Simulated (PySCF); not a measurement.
Isomers of C3H7NO2, one conformer each. Computed, not measured: core-valence-separated Tamm–Dancoff BHandHLYP/aug-pcX-1 (pcseg-1 on H) in PySCF, non-relativistic, gas phase, PBE0-D3(BJ)/def2-SVP geometry. Absolute energies from this functional tend to lie a few eV below measured edges; no shift was applied.

P. `CCC[N+](=O)[O-]`
Q. `O=[N+]([O-])C(C)C`

Main lines, eV (oscillator strength):
1. C K: 285.0 (0.016), 285.8 (0.022), 286.5 (0.061), 286.7 (0.047), 286.9 (0.070); N K: 400.1 (0.078), 407.5 (0.030), 407.9 (0.012); O K: 528.9 (0.044), 529.0 (0.043), 535.6 (0.016), 535.8 (0.005), 536.4 (0.015)
2. C K: 285.5 (0.010), 285.9 (0.019), 286.2 (0.030), 286.5 (0.016), 286.6 (0.026); N K: 400.2 (0.078), 407.6 (0.044); O K: 528.9 (0.043), 529.0 (0.043), 535.8 (0.007), 535.8 (0.005), 535.9 (0.006)
Listed: the first five lines at most of each edge with a tenth or more of its strongest line's intensity; roots within 0.03 eV on the same or equivalent atoms are summed. Only the lowest roots were sought, and the top ones are left out.

Question: Which spectrum belongs to which isomer?

Answer: 1 = Q, 2 = P.
- P: first C line listed at 285.5 eV, hole on the methyl carbon; first N line listed at 400.2 eV, hole on the nitro nitrogen (1s→π*); first O line listed at 528.9 eV, hole on the nitro oxygen.
- Q: first C line listed at 285.0 eV, hole on the methyl carbon; first N line listed at 400.1 eV, hole on the nitro nitrogen (1s→π*); first O line listed at 528.9 eV, hole on the nitro oxygen (1s→π*).

Question: What are the ground-state energies of the isomers at BHandHLYP/aug-pcX-1 (pcseg-1 on H), relative to the lowest?

Answer: P 12.5, Q 0.0 kJ/mol (electronic energies on these geometries, no dispersion or zero-point terms).

Of two timed runs behind this (inputs of 13 atoms), the shorter took 18 s of wall time and the longer 27 s, on one thread of Intel Xeon Platinum 8259CL or Intel Xeon Platinum 8375C. The hosts were shared, so the times are rough.
